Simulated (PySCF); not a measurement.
# Computed NMR parameters against published values

Molfile (atoms numbered from 1):
```
C5H6O
     RDKit          3D

 12 12  0  0  0  0  0  0  0  0999 V2000
   -1.6651   -0.1205    0.5215 C   0  0  0  0  0  0  0  0  0  0  0  0
   -0.2583    0.0650    0.0748 C   0  0  0  0  0  0  0  0  0  0  0  0
    0.7318   -0.9520   -0.1207 C   0  0  0  0  0  0  0  0  0  0  0  0
    1.8540   -0.3205   -0.5344 C   0  0  0  0  0  0  0  0  0  0  0  0
    1.6452    1.0107   -0.6150 O   0  0  0  0  0  0  0  0  0  0  0  0
    0.3616    1.2281   -0.2410 C   0  0  0  0  0  0  0  0  0  0  0  0
   -2.1688    0.8394    0.6441 H   0  0  0  0  0  0  0  0  0  0  0  0
   -2.2368   -0.7088   -0.2014 H   0  0  0  0  0  0  0  0  0  0  0  0
   -1.7107   -0.6477    1.4779 H   0  0  0  0  0  0  0  0  0  0  0  0
    0.6131   -2.0135    0.0322 H   0  0  0  0  0  0  0  0  0  0  0  0
    2.8400   -0.6630   -0.8012 H   0  0  0  0  0  0  0  0  0  0  0  0
    0.0326    2.2545   -0.2481 H   0  0  0  0  0  0  0  0  0  0  0  0
  1  2  1  0
  2  3  1  0
  3  4  2  0
  4  5  1  0
  5  6  1  0
  6  2  2  0
  1  7  1  0
  1  8  1  0
  1  9  1  0
  3 10  1  0
  4 11  1  0
  6 12  1  0
M  END
```

A single conformation, non-relativistic, in vacuum, fast rotation and ring inversion assumed for equivalent nuclei. Geometry from PBE0-D3(BJ)/def2-TZVP; GIAO B97-2/pcSseg-2 shieldings; PySCF 2.14.0 with density-fitted response routines.

Reference values: estimated from measurements, as parent shift plus tabulated substituent increment (solution, not stated per compound (mostly CDCl3 or CCl4); Pretsch, Buehlmann, Badertscher, Structure Determination of Organic Compounds, 4th ed. (2009)).
```tsv
atoms	quantity	reference	computed	computed, scaled
H11	δ ¹H	7.30	7.51	7.19
H12	δ ¹H	7.17	7.35	7.04
H10	δ ¹H	6.21	6.50	6.24
```

Computed shifts are σ(ref) − σ with the named reference compound (TMS for H and C) calculated as an isolated molecule at the same level. The measured values may be among those fitted. Expected solution values come from regression of measured δ (H and C: mostly CDCl3, vs TMS) on computed σ: ¹H: δ = 29.81 − 0.938σ (rms 0.14 ppm, 293 shifts, 0.16 ppm with the 4 outliers that the fit left out). A few per cent of atoms miss by over 2 rms, more outside the fitted compound classes.

How far are the unscaled ¹H shifts from the references?

Results:

Mean signed difference +0.23 ppm, mean absolute 0.23 ppm over 3 comparisons; the largest is +0.29 ppm at H10 (hydrogen on an aromatic CH).

The B97-2/pcSseg-2 NMR shielding run behind this (12 atoms in its input) took 25 s of wall time on one thread of AMD EPYC 9R45, with a peak memory of 1.1 GiB. The host was shared with other jobs.
